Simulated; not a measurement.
Rock-salt SrS was calculated with LC-ωPBE (PAW).

Numerical settings: plane-wave cutoff 460 eV, 8×8×8 k mesh, Fermi–Dirac smearing 0.01 eV, scalar-relativistic PAW data made under PBE.

Cell (relaxed at this level):

```xyz
2
Lattice="0.0000 3.0084 3.0084 3.0084 0.0000 3.0084 3.0084 3.0084 0.0000" Properties=species:S:1:pos:R:3 pbc="T T T"
Sr     0.0000     0.0000     0.0000
S      3.0084     3.0084     3.0084
```

### Question
What does this level give for the smallest direct gap on the k points sampled, band gap, Γ–Γ gap and bulk modulus?

### Answer

- smallest direct gap on the k points sampled = 8.99 eV
- band gap = 8.30 eV (on the SCF k mesh)
- Γ–Γ gap = 9.63 eV
- bulk modulus = 54.5 GPa

Spin–orbit coupling is not included.

The computed numbers hold no vibrational or temperature effects.
